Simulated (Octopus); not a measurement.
# NO+ (nitrosonium), step by step, part 3 of 4

Octopus 16.4. Earlier steps stand in the parts before.

### 4 The distorted shape: energy and forces at PZ81 LDA (scalar, in the pseudopotentials, standard potentials, box margin 3.49998 angstrom, extra states 0, grid spacing 0.170025 angstrom, mix field default) (run 11)

The input, geometry.xyz:

```xyz
2

N      0.000000     0.000000    -0.584750
O      0.000000     0.000000     0.584750
```

The run is started by

```sh
$ OMP_NUM_THREADS=1 octopus > gs.log
```

The log of the run:

```text
Version                : 16.4
************************** Calculation Mode **************************
Input: [CalculationMode = gs]
Input: [SpinComponents = unpolarized]
******************************* Space ********************************
Octopus will run in 3 dimension(s).
Octopus will treat the system as periodic in 0 dimension(s).
Input: [AllElectronType = no]
Input: [PseudopotentialSet = standard]
Reading Coordinates from geometry.xyz
****************************** Species *******************************
  Species 'N'
    type             : pseudopotential
    file format      : PSF
    valence charge   : 5.0
    atomic number    :   7
    form on file     : semilocal
    orbital origin   : calculated
    lmax             : 1
    llocal           : 0
    projectors per l : 1
    total projectors : 1
    application form : kleinman-bylander
    orbitals         : 16
    bound orbitals   : 16
  Species 'O'
    type             : pseudopotential
    file format      : PSF
    valence charge   : 6.0
    atomic number    :   8
    form on file     : semilocal
    orbital origin   : calculated
    lmax             : 1
    llocal           : 0
    projectors per l : 1
    total projectors : 1
    application form : kleinman-bylander
    orbitals         :  9
    bound orbitals   :  4
***************************** Symmetries *****************************
Symmetry elements : (Cinf) (sigma)
Symmetry group    : Cinfv
Input: [CurvMethod = curv_affine]
Input: [DerivativesStencil = stencil_star]
Input: [SmearingFunction = semiconducting]
Input: [SymmetrizeDensity = no]
******************************* States *******************************
Total electronic charge  =       10.000
Number of states         =        5
States block-size        =        4
************************** Parallelization ***************************
Info: Octopus will run in *serial*
******************************** Grid ********************************
Simulation Box:
  Type = minimum
  Radius  [A] =   3.500
Main mesh:
  Spacing [A] = ( 0.170, 0.170, 0.170)    volume/point [A^3] =      0.00492
  # inner mesh =      45609
  # total mesh =      70425
  Grid Cutoff [eV] =  1300.765254    Grid Cutoff [Ry] =    95.604491
Input: [StatesPack = yes]
Input: [StatesOrthogonalization = cholesky_serial]
Info: the XCFunctional has been selected to match the pseudopotentials
      used in the calculation.
**************************** Theory Level ****************************
Input: [TheoryLevel = kohn_sham]
Exchange-correlation:
  Exchange
    Slater exchange (LDA)
  Correlation
    Perdew & Zunger (Modified) (LDA)
****************************** Hartree *******************************
Input: [DressedOrbitals = no]
The chosen Poisson solver is 'interpolating scaling functions'
Input: [FilterPotentials = filter_TS]
Info: Pseudopotential for N
  Radii for localized parts:
    local part     =  1.1 A
    non-local part =  1.0 A
    orbitals       = 28.2 A
** Warning:
**   The radius of the atomic orbitals given by your pseudopotential seems
**   unusually large; check that your pseudopotential is correct.
Info: Pseudopotential for O
  Radii for localized parts:
    local part     =  1.1 A
    non-local part =  1.0 A
    orbitals       =  3.8 A
Input: [RelativisticCorrection = non_relativistic]
Input: [DFTULevel = dft_u_none]
Input: [MagneticConstrain = 0]
****************** Approximate memory requirements *******************
Mesh
  global  :       0.5 MiB
  local   :       2.1 MiB
  total   :       2.7 MiB
States
  real    :       2.7 MiB (par_kpoints + par_states + par_domains)
  complex :       5.4 MiB (par_kpoints + par_states + par_domains)
Info: Generating external potential
      done.
Input: [InteractionTiming = timing_exact]
Info: Octopus initialization completed.
Info: Starting calculation mode.
Info: Allocating ground state wave-functions
      Block       1 contains       4 states:       1 -       4
      Block       2 contains       1 states:       5 -       5
Info: Ground-state allocation done.
Info: Could not find 'restart/gs' directory for restart.
Info: No restart information will be read.
** Warning:
**   Unable to read wavefunctions.
**   Starting from scratch!
**************************** Eigensolver *****************************
Input: [Eigensolver = cg]
Input: [Preconditioner = pre_filter]
Input: [PreconditionerFilterFactor = 0.5000]
Input: [SubspaceDiagonalization = standard]
Input: [MixField = potential] (what to mix during SCF cycles)
Input: [MixingScheme = broyden]
Info: Mixing uses    4 steps and restarts after   20 steps.
Input: [LCAOStart = lcao_states]
Input: [LCAOScaleFactor = 1.000]
Input: [LCAOMaximumOrbitalRadius = 10.58 A]
** Warning:
**   Info: 12 of 20 orbitals cannot be used for the LCAO calculation,
**         their radii exceeds LCAOMaximumOrbitalRadius (  10.6 A).
Info: Double-precision storage for     3 extra orbitals will be allocated.
Info: Unnormalized total charge =     10.799414
Info: Renormalized total charge =     10.000000
Info: Setting up Hamiltonian.
Info: Performing initial LCAO calculation with      8 orbitals.
Info: Getting Hamiltonian matrix elements.
Eigenvalues [eV]
 #st  Spin   Eigenvalue      Occupation
   1   --   -46.944675       2.000000
   2   --   -31.611701       2.000000
   3   --   -27.156041       2.000000
   4   --   -27.156041       2.000000
   5   --   -25.912041       2.000000
Info: Ground-state restart information will be written to 'restart/gs'.
Info: SCF using real wavefunctions.
Info: Starting SCF iteration.
*********************** SCF CYCLE ITER #    1 ************************
 etot  = -7.62962475E+02 abs_ev   =  9.53E+00 rel_ev   =  2.91E-02
 ediff =        2.80E+01 abs_dens =  2.00E+00 rel_dens =  2.00E-01
Converged eigenvectors: 0
#  State  Eigenvalue [eV]  Occupation    Error
      1      -48.261715    2.000000   ( 7.9E-02)
      2      -32.093080    2.000000   ( 6.1E-02)
      3      -28.280061    2.000000   ( 9.1E-02)
      4      -28.280061    2.000000   ( 9.1E-02)
      5      -26.632562    2.000000   ( 6.2E-02)
                                                                     ^
*********************** SCF CYCLE ITER #    2 ************************
 etot  = -7.19265351E+02 abs_ev   =  2.03E+01 rel_ev   =  6.63E-02
 ediff =        1.61E+00 abs_dens =  1.40E+00 rel_dens =  1.40E-01
Converged eigenvectors: 0
#  State  Eigenvalue [eV]  Occupation    Error
      1      -45.716474    2.000000   ( 2.6E-02)
      2      -29.805366    2.000000   ( 3.0E-02)
      3      -26.168964    2.000000   ( 3.4E-02)
      4      -26.168964    2.000000   ( 3.4E-02)
      5      -25.524994    2.000000   ( 1.6E-02)
                                                                     ^
[eigenvalue tables of the cycles between left out]
*********************** SCF CYCLE ITER #    3 ************************
 etot  = -7.13889175E+02 abs_ev   =  5.24E+00 rel_ev   =  1.74E-02
 ediff =        1.98E-01 abs_dens =  3.16E-01 rel_dens =  3.16E-02
*********************** SCF CYCLE ITER #    4 ************************
 etot  = -6.94085335E+02 abs_ev   =  1.65E+01 rel_ev   =  5.78E-02
 ediff =        7.28E-01 abs_dens =  5.35E-01 rel_dens =  5.35E-02
*********************** SCF CYCLE ITER #    5 ************************
 etot  = -6.90197433E+02 abs_ev   =  2.76E-01 rel_ev   =  9.66E-04
 ediff =        1.43E-01 abs_dens =  3.77E-01 rel_dens =  3.77E-02
*********************** SCF CYCLE ITER #    6 ************************
 etot  = -6.92167248E+02 abs_ev   =  9.96E-01 rel_ev   =  3.48E-03
 ediff =        7.24E-02 abs_dens =  3.94E-02 rel_dens =  3.94E-03
*********************** SCF CYCLE ITER #    7 ************************
 etot  = -6.93181888E+02 abs_ev   =  1.93E-01 rel_ev   =  6.74E-04
 ediff =        3.73E-02 abs_dens =  1.01E-01 rel_dens =  1.01E-02
*********************** SCF CYCLE ITER #    8 ************************
 etot  = -6.93093795E+02 abs_ev   =  4.98E-02 rel_ev   =  1.74E-04
 ediff =        3.24E-03 abs_dens =  8.42E-03 rel_dens =  8.42E-04
*********************** SCF CYCLE ITER #    9 ************************
 etot  = -6.92646612E+02 abs_ev   =  7.48E-02 rel_ev   =  2.62E-04
 ediff =        1.64E-02 abs_dens =  2.82E-02 rel_dens =  2.82E-03
*********************** SCF CYCLE ITER #   10 ************************
 etot  = -6.92811262E+02 abs_ev   =  2.06E-02 rel_ev   =  7.19E-05
 ediff =        6.05E-03 abs_dens =  1.06E-02 rel_dens =  1.06E-03
*********************** SCF CYCLE ITER #   11 ************************
 etot  = -6.92832791E+02 abs_ev   =  4.20E-03 rel_ev   =  1.47E-05
 ediff =        7.91E-04 abs_dens =  1.96E-03 rel_dens =  1.96E-04
*********************** SCF CYCLE ITER #   12 ************************
 etot  = -6.92704992E+02 abs_ev   =  2.34E-02 rel_ev   =  8.20E-05
 ediff =        4.70E-03 abs_dens =  6.94E-03 rel_dens =  6.94E-04
*********************** SCF CYCLE ITER #   13 ************************
 etot  = -6.92686474E+02 abs_ev   =  2.65E-03 rel_ev   =  9.26E-06
 ediff =        6.81E-04 abs_dens =  2.05E-03 rel_dens =  2.05E-04
*********************** SCF CYCLE ITER #   14 ************************
 etot  = -6.92683900E+02 abs_ev   =  4.09E-04 rel_ev   =  1.43E-06
 ediff =        9.46E-05 abs_dens =  1.82E-04 rel_dens =  1.82E-05
*********************** SCF CYCLE ITER #   15 ************************
 etot  = -6.92703171E+02 abs_ev   =  2.31E-03 rel_ev   =  8.09E-06
 ediff =        7.08E-04 abs_dens =  1.38E-03 rel_dens =  1.38E-04
*********************** SCF CYCLE ITER #   16 ************************
 etot  = -6.92700716E+02 abs_ev   =  8.30E-04 rel_ev   =  2.90E-06
 ediff =        9.02E-05 abs_dens =  2.00E-04 rel_dens =  2.00E-05
*********************** SCF CYCLE ITER #   17 ************************
 etot  = -6.92697451E+02 abs_ev   =  5.42E-04 rel_ev   =  1.90E-06
 ediff =        1.20E-04 abs_dens =  1.94E-04 rel_dens =  1.94E-05
*********************** SCF CYCLE ITER #   18 ************************
 etot  = -6.92694918E+02 abs_ev   =  2.70E-04 rel_ev   =  9.45E-07
 ediff =        9.31E-05 abs_dens =  1.97E-04 rel_dens =  1.97E-05
*********************** SCF CYCLE ITER #   19 ************************
 etot  = -6.92695034E+02 abs_ev   =  3.14E-05 rel_ev   =  1.10E-07
 ediff =        4.24E-06 abs_dens =  1.35E-05 rel_dens =  1.35E-06
*********************** SCF CYCLE ITER #   20 ************************
 etot  = -6.92695183E+02 abs_ev   =  3.36E-05 rel_ev   =  1.17E-07
 ediff =        5.50E-06 abs_dens =  8.19E-06 rel_dens =  8.19E-07
Converged eigenvectors: 0
#  State  Eigenvalue [eV]  Occupation    Error
      1      -43.220877    2.000000   ( 4.4E-07)
      2      -28.027102    2.000000   ( 1.9E-07)
      3      -24.355082    2.000000   ( 2.1E-07)
      4      -24.355082    2.000000   ( 2.1E-07)
      5      -23.041885    2.000000   ( 3.7E-07)
                                                                     ^
Info: restarting mixing.
*********************** SCF CYCLE ITER #   21 ************************
 etot  = -6.92695225E+02 abs_ev   =  1.44E-05 rel_ev   =  5.04E-08
 ediff =        1.53E-06 abs_dens =  1.56E-06 rel_dens =  1.56E-07
Converged eigenvectors: 0
#  State  Eigenvalue [eV]  Occupation    Error
      1      -43.220876    2.000000   ( 1.1E-07)
      2      -28.027106    2.000000   ( 8.1E-08)
      3      -24.355082    2.000000   ( 7.9E-08)
      4      -24.355082    2.000000   ( 7.9E-08)
      5      -23.041887    2.000000   ( 2.8E-07)
                                                                     ^
Info: SCF converged in   21 iterations
** Warning:
**   Some of the states are not fully converged!
Info: Number of matrix-vector products:        931
Octopus emitted 4 warnings.
```

It took 2.5 s on 1 thread of Intel Xeon 6975P-C (Granite Rapids), shared host; peak memory 0.068 GiB.

Runs 12 to 23 aren't shown in full; the table further down has their settings and results.

(Part 3 of 4 ends here.)
